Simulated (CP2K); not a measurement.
# C3H5F (SMILES C/C=C\F): PM3

What is the energy difference between two shapes of C3H5F at PM3? 

Program for the calculation: CP2K 2026.2.

5 further runs of the same task are left out: 1 that didn't finish, 4 set aside as unsound or not needed.

## 1. Starting point

The species is C3H5F (9 atoms), meant as a singlet with charge 0. SMILES: `C/C=C\F`. The coordinates come from a PBE0-D4/def2-TZVP relaxation.

Bond lengths: C1–C2 1.489 Å, C2–C3 1.320 Å, C3–F4 1.342 Å, C1–H5 1.094 Å, C1–H6 1.094 Å, C1–H7 1.090 Å, C2–H8 1.085 Å, C3–H9 1.083 Å. Some angles: C1–C2–C3 125.7°, C2–C3–F4 122.5°, C1–C2–H8 118.7°, C3–C2–H8 115.6°, C2–C1–H5 110.9°, C2–C1–H6 110.9°, C2–C1–H7 111.5°, C2–C3–H9 125.4°, F4–C3–H9 112.1°, H5–C1–H6 106.9°.

## 2. Energy and gradient at PM3

Contents of molecule.xyz:

```xyz
9

C     -0.394900     0.599500    -0.891900
C     -0.389600    -0.312600     0.284500
C      0.660400    -0.601200     1.030700
F      1.875400    -0.083100     0.795500
H     -0.721500     0.071600    -1.792600
H     -1.092100     1.428500    -0.739000
H      0.594900     1.015100    -1.078800
H     -1.317700    -0.794400     0.574300
H      0.659000    -1.265800     1.886100
```

Contents of job.inp:

```
&FORCE_EVAL
   METHOD QS
   &DFT
      &QS
         METHOD PM3
         EPS_DEFAULT 1.0E-10
         &SE
            &COULOMB
               CUTOFF [angstrom] 50
               RC_RANGE [angstrom] 0
            &END
            &EXCHANGE
               CUTOFF [angstrom] 50
               RC_RANGE [angstrom] 0
            &END
         &END
      &END
      &POISSON
         PERIODIC NONE
         POISSON_SOLVER ANALYTIC
      &END
      &SCF
         SCF_GUESS ATOMIC
         EPS_SCF 1.0E-07
         MAX_SCF 40
         &OT
            MINIMIZER CG
            PRECONDITIONER FULL_ALL
         &END
         &OUTER_SCF
            EPS_SCF 1.0E-07
            MAX_SCF 10
         &END
      &END
      &PRINT
         &MOMENTS
            PERIODIC F
            REFERENCE COM
            MAX_MOMENT 1
         &END
         &MO_CUBES
            NLUMO 5
            NHOMO -1
            WRITE_CUBE F
         &END
         &HIRSHFELD OFF
         &END
      &END
   &END
   &SUBSYS
      &CELL
         ABC 19.2 18.7 19.7
         PERIODIC NONE
      &END
      &TOPOLOGY
         COORD_FILE_NAME molecule.xyz
         COORD_FILE_FORMAT XYZ
         &CENTER_COORDINATES
         &END
      &END
   &END
   &PRINT
      &FORCES ON
      &END
   &END
&END
&GLOBAL
   PROJECT_NAME job
   RUN_TYPE ENERGY_FORCE
   PRINT_LEVEL MEDIUM
&END
```

Run with:

```sh
OMP_NUM_THREADS=1 cp2k.psmp -i job.inp > job.out 2>&1
```

What it wrote:

```text
CP2K| version string:                                       CP2K version 2026.2
[...]
 GLOBAL| Method name                                                        CP2K
[...]
 GLOBAL| Run type                                                   ENERGY_FORCE
[...]
                             - Atoms:                                          9
[...]
                             - Spherical basis functions:                     21
[...]
 Number of electrons:                                                         24
[...]
     1 OT CG       0.15E+00    0.0     0.42435286       -27.6663122128 -2.77E+01
[...]
     4 OT CG       0.41E+00    0.0     0.00000009       -32.0657683074 -9.80E-12
  *** SCF run converged in     4 steps ***
  Core-core repulsion energy [eV]:                           1464.76150368609979
  Core Hamiltonian energy [eV]:                             -1406.77302742333677
  Two-electron integral energy [eV]:                        -1861.08481265955311
  Electronic energy [eV]:                                   -2337.31543375311367
  Total energy [eV]:                                         -872.55393006701354
  Atomic reference energy [eV]:                               870.92092832355809
  Heat of formation [kcal/mol]:                               -37.65791779816036
[...]
 SE_DIPOLE| Moment [Debye]          1.33495295       0.42985399      -0.07892031
 SE_DIPOLE| Derivative [a.u.]       0.00000000       0.00000000       0.00000000
 *** WARNING in qs_scf_post_se.F:140 :: Printing of MO cube files not ***
 *** implemented for Semi-Empirical method.                           ***
 ENERGY| Total FORCE_EVAL ( QS ) energy [hartree]            -32.065768307361992
 FORCES| Atomic forces [hartree/bohr]
 FORCES|   Atom     x               y               z               |f|
 FORCES|      1 -1.49666753E-03 -8.04828214E-03  9.84150286E-03   1.28011733E-02
 FORCES|      2 -1.85219139E-02  9.89038430E-03 -1.92674104E-02   2.84976157E-02
 FORCES|      3  2.61331028E-02  2.09351403E-03  6.51118893E-03   2.70132827E-02
 FORCES|      4 -1.29388116E-03 -2.39231947E-03  2.66726400E-03   3.80941178E-03
 FORCES|      5 -1.40302425E-04 -2.52757426E-03 -2.01598447E-03   3.23612574E-03
 FORCES|      6 -1.45721532E-03  2.27897411E-03  1.74584608E-03   3.21949965E-03
 FORCES|      7  3.78535771E-03  3.12743049E-03 -2.70895815E-03   5.60787025E-03
 FORCES|      8 -8.31100777E-03 -7.54441479E-04 -1.98055577E-03   8.57698276E-03
 FORCES|      9  1.30252766E-03 -3.66768557E-03  5.20710697E-03   6.50095830E-03
 FORCES| Sum     4.16333634E-16  2.35922393E-16  6.66133815E-16
 FORCES| Total atomic force                                       8.20199567E-16
[...]
```

It took 1.2 s on 1 thread of AMD EPYC 9R45 (Zen 5), shared host; peak memory 0.19 GiB.

## 3. The distorted shape

Contents of molecule.xyz:

```xyz
9

C     -0.412058     0.587372    -0.859552
C     -0.377075    -0.337120     0.212186
C      0.656302    -0.643352     1.029211
F      1.962510     0.014299     0.691479
H     -0.666690     0.070604    -1.796755
H     -1.040488     1.500844    -0.757823
H      0.607009     1.049976    -1.049984
H     -1.310543    -0.736733     0.549202
H      0.704531    -1.267323     1.942346
```

Contents of gas.inp:

```
&GLOBAL
   PROJECT gas
   RUN_TYPE ENERGY_FORCE
   PRINT_LEVEL MEDIUM
&END

&FORCE_EVAL
   METHOD QUICKSTEP
   &DFT
      &QS
         METHOD PM3
         EPS_DEFAULT 1.0E-10
         &SE
            &COULOMB
               CUTOFF [angstrom] 50
               RC_RANGE [angstrom] 0
            &END
            &EXCHANGE
               CUTOFF [angstrom] 50
               RC_RANGE [angstrom] 0
            &END
         &END
      &END
      &POISSON
         PERIODIC NONE
         POISSON_SOLVER ANALYTIC
      &END
      &SCF
         SCF_GUESS ATOMIC
         EPS_SCF 1.0E-07
         MAX_SCF 40
         &OT
            MINIMIZER CG
            PRECONDITIONER FULL_ALL
         &END
         &OUTER_SCF
            EPS_SCF 1.0E-07
            MAX_SCF 10
         &END
      &END
      &PRINT
         &MOMENTS
            PERIODIC F
            REFERENCE COM
            MAX_MOMENT 1
         &END
         &MO_CUBES
            NLUMO 5
            NHOMO -1
            WRITE_CUBE F
         &END
         &HIRSHFELD OFF
         &END
      &END
   &END
   &SUBSYS
      &CELL
         ABC 19.3 18.8 19.7
         PERIODIC NONE
      &END
      &TOPOLOGY
         COORD_FILE_NAME molecule.xyz
         COORD_FILE_FORMAT XYZ
         &CENTER_COORDINATES
         &END
      &END
   &END
   &PRINT
      &FORCES ON
      &END
   &END
&END
```

Run with:

```sh
OMP_NUM_THREADS=1 cp2k.psmp -i gas.inp -o gas.out
```

What it wrote:

```text
CP2K| version string:                                       CP2K version 2026.2
[...]
 GLOBAL| Method name                                                        CP2K
[...]
 GLOBAL| Run type                                                   ENERGY_FORCE
[...]
                             - Atoms:                                          9
[...]
                             - Spherical basis functions:                     21
[...]
 Number of electrons:                                                         24
[...]
     1 OT CG       0.15E+00    0.0     0.42670217       -27.7523740300 -2.78E+01
[...]
     5 OT CG       0.40E+00    0.0     0.00000005       -32.0352572661 -4.01E-12
  *** SCF run converged in     5 steps ***
  Core-core repulsion energy [eV]:                           1443.96283659971436
  Core Hamiltonian energy [eV]:                             -1408.40178885789214
  Two-electron integral energy [eV]:                        -1814.56946030606764
  Electronic energy [eV]:                                   -2315.68651901092608
  Total energy [eV]:                                         -871.72368241121148
  Atomic reference energy [eV]:                               870.92092832355809
  Heat of formation [kcal/mol]:                               -18.51195050228209
[...]
 SE_DIPOLE| Moment [Debye]          1.83220716       0.52217472      -0.22997675
 SE_DIPOLE| Derivative [a.u.]       0.00000000       0.00000000       0.00000000
 *** WARNING in qs_scf_post_se.F:140 :: Printing of MO cube files not ***
 *** implemented for Semi-Empirical method.                           ***
 ENERGY| Total FORCE_EVAL ( QS ) energy [hartree]            -32.035257266093865
 FORCES| Atomic forces [hartree/bohr]
 FORCES|   Atom     x               y               z               |f|
 FORCES|      1  3.10065484E-02  4.50499631E-02 -5.06212182E-02   7.45212249E-02
 FORCES|      2  1.82642007E-02 -2.51691706E-02  6.83894402E-02   7.51277825E-02
 FORCES|      3  8.85743984E-02  6.14091744E-02 -4.54217656E-02   1.16960025E-01
 FORCES|      4 -9.86866427E-02 -5.58975981E-02  3.19562699E-02   1.17833773E-01
 FORCES|      5 -4.20746837E-03  2.35750752E-03  7.22634235E-04   4.87676450E-03
 FORCES|      6 -3.38404179E-03 -1.36038631E-02  4.75127098E-03   1.48017366E-02
 FORCES|      7 -1.38033313E-02 -8.22179583E-03  9.65570056E-04   1.60954095E-02
 FORCES|      8 -1.79614798E-02 -1.08299875E-02  1.41194116E-04   2.09743491E-02
 FORCES|      9  1.97816469E-04  4.90577013E-03 -1.08833956E-02   1.19395985E-02
 FORCES| Sum     6.66133815E-16  5.13478149E-16 -1.38777878E-16
 FORCES| Total atomic force                                       8.52439657E-16
[...]
```

It took 1.3 s on 1 thread of AMD EPYC 9R45 (Zen 5), shared host; peak memory 0.19 GiB.

## 4. Results

At PM3:

```
                                                  quantity           value
                                 first shape: total energy    -32.06577 Eh
                                first shape: dipole moment          1.40 D
    first shape: heat of formation at this unrelaxed shape  -37.7 kcal/mol
                     first shape: largest force on an atom      1.465 eV/Å
                             distorted shape: total energy    -32.03526 Eh
                            distorted shape: dipole moment          1.92 D
distorted shape: heat of formation at this unrelaxed shape  -18.5 kcal/mol
                 distorted shape: largest force on an atom      6.059 eV/Å
                    energy change with the atoms displaced        0.830 eV
```

What this shows: With the atoms displaced the energy rises by 0.83 eV (80.1 kJ/mol). The first shape isn't relaxed at this level, so the change isn't measured from a minimum. The largest force (first shape) is 1.47 eV/Å: the shape isn't a stationary point for this species at this level.
